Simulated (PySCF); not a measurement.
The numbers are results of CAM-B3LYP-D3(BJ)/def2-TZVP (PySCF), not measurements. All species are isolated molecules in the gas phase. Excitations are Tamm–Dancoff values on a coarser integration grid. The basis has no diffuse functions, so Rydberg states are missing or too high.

Reference species (SMILES): `CC1CC1` (neutral, multiplicity 1).

```yaml
HOMO: -9.30 eV
T1 excitation (TDA): 8.04 eV
S1 excitation (TDA): 8.30 eV
```

After one change: the HOMO rises by 1.05 eV; the T1 excitation (TDA) decreases by 3.59 eV; the S1 excitation (TDA) falls by 0.70 eV.

### Question
What was changed between the two runs? The new species is one of these.
(A) `C/C=C/C`
(B) `C1CCC1`
(C) `C=CCC` (C–C–C–C torsion 120°)
(D) `C/C=C\C`

### Answer
A, `C/C=C/C`
